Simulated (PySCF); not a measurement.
## From computed data to an observable: oscillator strength and radiative lifetime

acetone (C₃H₆O), SMILES CC(C)=O.

The structure is a stationary point at B3LYP-D3(BJ)/def2-SVP.

TDDFT-ωB97X/def2-SVPD (PySCF) puts the first singlet state with f over 0.02 at 7.54 eV (vertical), with the transition dipole (-0.416, -0.006, 0.000) in atomic units. The solver left six singlet roots short of its convergence threshold, so take this energy and dipole as provisional inputs.

**Question.** Find the oscillator strength, the wavelength and the radiative lifetime that this transition would have in vacuum if emission retraced absorption.

**Answer.** 
|μ|² = 0.1731 au, so |μ| = 1.06 D. ΔE = 7.54/27.211 = 0.2771 hartree. f = (2/3) ΔE |μ|² = 0.032 (the program prints 0.032).
λ = 1239.84/7.54 = 164 nm; ν = 60814 cm⁻¹.
Einstein's coefficient A = 0.6670 ν² f s⁻¹ (ν in cm⁻¹) = 7.9e7 s⁻¹, so τ = 1/A = 13 ns. This state is S2; the lower singlet has f = 0.000. S2 is a Rydberg state (n→3s), and def2-SVPD has too few diffuse functions to describe it well, so its energy is likely too high and the wavelength too short. The figure is the radiative limit of this one transition; relaxation, internal conversion, crossing to triplets and a medium change what is measured.
